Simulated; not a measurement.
**Loss of C2H6: C3H6S2 → CS2 + C2H6**

Species: C3H6S2 (1,3-dithiolane) `C1CSCS1`, singlet; CS2 (carbon disulfide) `S=C=S`, singlet; C2H6 (ethane) `CC`, singlet. 

Shapes, held fixed at every level: PBE0-D4/def2-TZVP. Flexible molecules stand in one conformer, not always the lowest. Programs: an electronic-structure code. The zero-point and thermal change to 298 K, harmonic and unscaled (PBE0-D4/def2-TZVP), is -7.0 kJ/mol.

Task: Estimate the reaction enthalpy at 298 K.

Result: From tabulated heats of formation (Active Thermochemical Tables, CRC Handbook of Chemistry and Physics, NIST-JANAF tables), ΔH(298 K) = +23.2 kJ/mol. Nearest: PBE0-D4/def2-TZVPP (-4.1); farthest: B3LYP-D4/def2-TZVPP (-49.3). 1 of 7 levels lie within 10 kJ/mol. The wrong sign comes from HF/def2-SVP, HF/def2-TZVPP, r2SCAN-D4/def2-TZVPP, B3LYP-D4/def2-TZVPP. The CCSD(T) estimate misses by more than it usually does, so one of the tabulated heats may be at fault. The CBS estimate extrapolates MP2 from def2-TZVPP and def2-QZVPP and adds CCSD(T) − MP2 in the triple-zeta set, cores frozen. Core time is wall time times threads, on shared x86 and Arm servers, and rough.

| level | kind | ΔH (kJ/mol) | computed − measured | core time (all species) |
| --- | --- | --- | --- | --- |
| HF/def2-SVP | Hartree–Fock | -22.9 | -46.1 | – |
| HF/def2-TZVPP | Hartree–Fock | -12.1 | -35.3 | – |
| r2SCAN-D4/def2-TZVPP | meta-GGA | -20.5 | -43.7 | 31 s |
| B3LYP-D4/def2-TZVPP | global hybrid | -26.1 | -49.3 | 30 s |
| PBE0-D4/def2-TZVPP | global hybrid | +19.1 | -4.1 | 18 s |
| r2SCAN0-D4/def2-TZVPP | global hybrid | +9.0 | -14.1 | 33 s |
| CCSD(T)/CBS estimate | coupled cluster or CI | +6.7 | -16.4 | 22 min |

Time and hardware: 21 of the runs behind this (inputs of 3 to 11 atoms) took 0.5 s to 2.9 min of wall time each (median 3.5 s), on 2 to 4 threads of Arm Neoverse V1 (where recorded). Of these: CCSD(T)/def2-SVP single point (3 runs), 0.5 to 4.6 s each; B3LYP-D4/def2-TZVPP single point (3 runs), 0.9 to 6 s each; r2SCAN-D4/def2-TZVPP single point (3 runs), 1.1 to 5.5 s each; PBE0-D4/def2-TZVP vibrational analysis (3 runs), 19 s to 2.9 min each. Each time covers all that its run computed. Some hosts were shared, and the program was a development build.
